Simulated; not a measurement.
Program: an electronic-structure code.

input.yaml

```yaml
crystal:
  periodic: [false, false, false]
  atoms:
    - { symbol: Si, position_ang: [0.136142, -0.0752, 0.159084] }
    - { symbol: H, position_ang: [-0.125001, -0.076201, 1.628985] }
    - { symbol: O, position_ang: [1.783728, -0.13696, -0.137463] }
    - { symbol: H, position_ang: [2.273946, -0.863802, 0.264687] }
    - { symbol: H, position_ang: [-0.274353, 1.188428, -0.499159] }
    - { symbol: "N", position_ang: [-0.816633, -1.372297, -0.462677] }
    - { symbol: H, position_ang: [-0.997727, -2.213331, 0.07429] }
    - { symbol: H, position_ang: [-0.931804, -1.532237, -1.458347] }
basis:
  gaussian: { orbitals: def2-SVP }
hamiltonian:
  xc: b3lyp
neb:
  order_check: false
  images: 4
  f_tol: 0.05
  max_iterations: 8
  climbing: false
  final_atoms:
    - { symbol: Si, position_ang: [-0.74260985, 0.21023668, 0.24986519] }
    - { symbol: H, position_ang: [1.57707244, -0.20734139, 1.59127052] }
    - { symbol: O, position_ang: [1.4649657, -0.04498216, 0.64176856] }
    - { symbol: H, position_ang: [1.36319469, -0.9321309, 0.24156197] }
    - { symbol: H, position_ang: [-0.32862379, 0.99382716, -0.9969876] }
    - { symbol: "N", position_ang: [-0.65184858, -1.38395185, -0.52855115] }
    - { symbol: H, position_ang: [-1.10870788, -2.18588684, -0.10215343] }
    - { symbol: H, position_ang: [-0.52514473, -1.53137069, -1.52737406] }
  initial_path:
    images:
      - { positions_ang: [[0.136142, -0.0752, 0.159084], [-0.125001, -0.076201, 1.628985], [1.783728, -0.13696, -0.137463], [2.273946, -0.863802, 0.264687], [-0.274353, 1.188428, -0.499159], [-0.816633, -1.372297, -0.462677], [-0.997727, -2.213331, 0.07429], [-0.931804, -1.532237, -1.458347]] }
      - { positions_ang: [[0.07997719, -0.045644, 0.09732091], [0.26086776, -0.04815335, 1.55101783], [1.79803821, -0.07911451, 0.10204007], [2.22124428, -0.89484542, 0.29387704], [-0.44465836, 1.18863624, -0.4885544], [-0.83061249, -1.4184522, -0.52244954], [-1.15153232, -2.17300583, 0.06856163], [-0.88502626, -1.61102093, -1.53241354]] }
      - { positions_ang: [[0.02381238, -0.016088, 0.03555782], [0.64673653, -0.0201057, 1.47305066], [1.81234842, -0.02126902, 0.34154314], [2.16854256, -0.92588883, 0.32306708], [-0.61496372, 1.18884448, -0.4779498], [-0.84459199, -1.4646074, -0.58222207], [-1.30533765, -2.13268066, 0.06283325], [-0.83824853, -1.68980486, -1.60648007]] }
      - { positions_ang: [[-0.15193799, 0.04099934, 0.05371406], [0.98715121, -0.04633378, 1.46550776], [1.74859596, -0.00287345, 0.49738945], [1.9863923, -0.93955461, 0.31844207], [-0.62581788, 1.14992431, -0.57751553], [-0.8116351, -1.46693837, -0.5953969], [-1.32753383, -2.12719183, 0.02754457], [-0.75691667, -1.6896316, -1.62028548]] }
      - { positions_ang: [[-0.44727392, 0.12561801, 0.15178963], [1.28211182, -0.12683759, 1.52838914], [1.60678083, -0.02392781, 0.56957901], [1.6747935, -0.93584275, 0.28000202], [-0.47722083, 1.07187573, -0.78725156], [-0.73174184, -1.42544511, -0.56197403], [-1.21812085, -2.15653934, -0.03730443], [-0.6410307, -1.61050115, -1.57382977]] }
      - { positions_ang: [[-0.74260985, 0.21023668, 0.24986519], [1.57707244, -0.20734139, 1.59127052], [1.4649657, -0.04498216, 0.64176856], [1.36319469, -0.9321309, 0.24156197], [-0.32862379, 0.99382716, -0.9969876], [-0.65184858, -1.38395185, -0.52855115], [-1.10870788, -2.18588684, -0.10215343], [-0.52514473, -1.53137069, -1.52737406]] }
  n_images: 5
```

Command:

```bash
$ dft run input.yaml --threads 1 --pin off --max-ram 2048MiB --backend cpu --events-out ev --progress --plain --runs-dir out
```

Question: What happens when this is run?

Answer: The program refused the input.

```
Error: YAML parse error: error: line 39 column 3: unknown field `n_images`, expected one of images, spring, climbing, order_check, relax_end_points, f_tol, exx_force_gate, max_iterations, max_displacement, density_extrapolation, optimiser, initial_path, freeze_fraction, magnetization_jump, magnetization_bend, levels_near_fermi, parallel_images, constraints, final_atoms
  --> <input>:39:3
   |
37 |       - { positions_ang: [[-0.44727392, 0.12561801, 0.15178963], [1…
38 |       - { positions_ang: [[-0.74260985, 0.21023668, 0.24986519], [1…
39 |   n_images: 5
   |   ^ unknown field `n_images`, expected one of images, spring, climbing, order_check, relax_end_points, f_tol, exx_force_gate, max_iterations, max_displacement, density_extrapolation, optimiser, initial_path, freeze_fraction, magnetization_jump, magnetization_bend, levels_near_fermi, parallel_images, constraints, final_atoms
```

Timing: the B3LYP/def2-SVP path search behind this (8 atoms in its input) lasted 0.02 s of wall time on one thread of Arm Neoverse V2. The host was shared with other jobs. The program was a development build.
